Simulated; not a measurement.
**Ge$_{2}$C⁺, doublet: the ladder up to UCCSDT(Q)**

Geometry: that of the Ge2C, triplet, kept fixed.

| atom | x (Å) | y (Å) | z (Å) |
| --- | --- | --- | --- |
| Ge | 0.0000 | 0.0000 | 1.8526 |
| C | 0.0000 | 0.0000 | 0.0000 |
| Ge | 0.0000 | 0.0000 | -1.8526 |

Basis cc-pVDZ. Correlated methods freeze the noble-gas cores and the filled d shells of p-block atoms, which leaves 11 electrons in 39 orbitals. R marks a restricted (for open shells ROHF) determinant, U an unrestricted one. No spin–orbit coupling is included, and no scalar relativity.

Full CI isn't at hand for all of this; UCCSDT(Q) serves as the reference, and is uncertain by about the last step of the cluster series.

- UHF ⟨S²⟩: 0.772
- T1 diagnostic (RCCSD): 0.0232
- largest doubles amplitude (RCCSD): 0.075
- T1 diagnostic (UCCSD): 0.0229

From what is known of these methods and the diagnostics, rank them by the size of their error in total energy against UCCSDT(Q) in cc-pVDZ, smallest first (an estimate: the text doesn't fix the numbers).
A. UCCSD(T)
B. UCCSD
C. UMP2
D. UHF
E. UCCSDT

E (0.85 kcal/mol), A (1.91 kcal/mol), B (9.85 kcal/mol), C (30.55 kcal/mol), D (168.35 kcal/mol).

All errors are against UCCSDT(Q) in cc-pVDZ. Within each family the higher level lies nearer, as is usual though not guaranteed.

Run times: 97 timed runs behind this (inputs of 3 atoms; 5 unconverged or failed) lasted 2.6 s to 6.3 min of wall time each (median 37 s), on one thread of Arm Neoverse V1. Of these: CCSD(T)/cc-pVDZ (11 runs), 3.2 s to 2.2 min each; CCSDT(Q)/cc-pVDZ (9 runs), 12 s to 3.3 min each. Each time covers all that its run computed. The hosts were shared, and the program was a development build.
